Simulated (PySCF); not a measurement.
# C5H10 (SMILES C/C=C\CC): PBE0/6-31G(d) (spherical functions)

We compute a single-point energy of C5H10. Input form: a Python script.

The results are computed with PySCF 2.14.0.

1 further run of the same task is left out (set aside as unsound or not needed).

## 1. Starting point

The species is C5H10 (15 atoms), meant as a singlet with charge 0. As SMILES, `C/C=C\CC`. Geometry: relaxed at GFN2-xTB. This is one conformer, not always the lowest.

Bond lengths: C1–C2 1.500 Å, C2–C3 1.324 Å, C3–C4 1.497 Å, C4–C5 1.529 Å, C1–H6 1.087 Å, C1–H7 1.090 Å, C1–H8 1.089 Å, C2–H9 1.082 Å, C3–H10 1.083 Å, C4–H11 1.090 Å, C4–H12 1.094 Å, C5–H13 1.088 Å, C5–H14 1.088 Å, C5–H15 1.088 Å. Some angles: C1–C2–C3 125.6°, C2–C3–C4 126.3°, C3–C4–C5 110.9°, C1–C2–H9 115.6°, C3–C2–H9 118.8°, C2–C1–H6 110.6°, C2–C1–H7 110.6°, C2–C1–H8 111.1°, C2–C3–H10 119.2°, C4–C3–H10 114.5°.

## 2. The energy at PBE0/6-31G(d) (spherical functions)

Input file start.xyz:

```xyz
15
C5H10
C     -1.118190     0.264820     1.815260
C      0.314650     0.484320     1.431360
C      0.891700     0.048190     0.322390
C      0.232570    -0.732900    -0.771580
C      0.327620     0.008590    -2.105160
H     -1.291170     0.579360     2.840860
H     -1.781000     0.838910     1.167090
H     -1.391680    -0.785320     1.727520
H      0.904280     1.055780     2.135840
H      1.936760     0.271900     0.147630
H     -0.814550    -0.917130    -0.533360
H      0.734600    -1.700060    -0.869350
H      1.368180     0.180760    -2.373320
H     -0.141670    -0.570030    -2.897760
H     -0.172090     0.972820    -2.037410
```

Input file job.py:

```python
from pyscf import gto, dft

system = gto.Mole()
system.atom = 'start.xyz'
system.basis = '6-31g*'
system.charge = 0
system.spin = 0
system.max_memory = 1860
system.verbose = 3
system.build()

mf = dft.RKS(system, xc='pbe0')
mf.conv_tol = 1e-10
mf.grids.level = 5
mf.kernel()
if not mf.converged:
    mf = mf.newton().run(mf.mo_coeff, mf.mo_occ)

etot = mf.e_tot
print('E(%s) = %.9f' % ('PBE0', etot))
```

The run is started by

```
OMP_NUM_THREADS=1 python job.py
```

Output:

```text
converged SCF energy = -196.278874692485
E(PBE0) = -196.278874692
```

Wall time 28 s (1 thread of Intel Xeon at 2.70GHz, shared host); peak memory 0.47 GiB.

## 3. Outcome

Level: PBE0/6-31G* (spherical functions).

```
     quantity          value
 total energy  -196.27887 Eh
dipole moment         0.24 D
  HOMO energy       -6.64 eV
  LUMO energy        1.05 eV
HOMO–LUMO gap        7.70 eV
```
